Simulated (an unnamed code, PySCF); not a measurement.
Complex: CH2O (SMILES C=O) (first 4 atoms) with CH2O (SMILES C=O); geometry from B3LYP-D3(BJ)/def2-TZVP.
(charge 0, multiplicity 1):
| atom | x (Å) | y (Å) | z (Å) |
|---|---|---|---|
| C | 0.4344 | -0.1544 | -0.1398 |
| O | -0.1445 | 0.8975 | -0.2220 |
| H | -0.1003 | -1.1209 | -0.1396 |
| H | 1.5356 | -0.2159 | -0.0809 |
| C | -0.0745 | 0.5848 | 2.8617 |
| O | 0.4922 | -0.4218 | 2.5274 |
| H | -0.2385 | 0.8242 | 3.9281 |
| H | -0.4526 | 1.3086 | 2.1182 |

Monomers are frozen at their geometry in the pair; levels with a basis set take the counterpoise correction. Rows marked so take none.

Rows in 3-21G, 6-31G*, STO-3G carry no dispersion term and start afresh at each structure (6-31G* with six Cartesian d functions).

Run with the unnamed code with Gaussian orbitals; PySCF for 3-21G rows, 6-31G* rows, STO-3G rows. Values without a source in brackets are computed.

Problem. One of these levels gives -23.9 kJ/mol for the interaction energy. Name it.
A. HF/3-21G (no counterpoise)
B. BP86/6-31G* (no counterpoise)
C. HF/STO-3G (no counterpoise)
D. BLYP/def2-TZVPPD

Solution. A, HF/3-21G (no counterpoise). The others give -0.1 (HF/STO-3G (no counterpoise)), -9.8 (BLYP/def2-TZVPPD), -16.7 (BP86/6-31G* (no counterpoise))
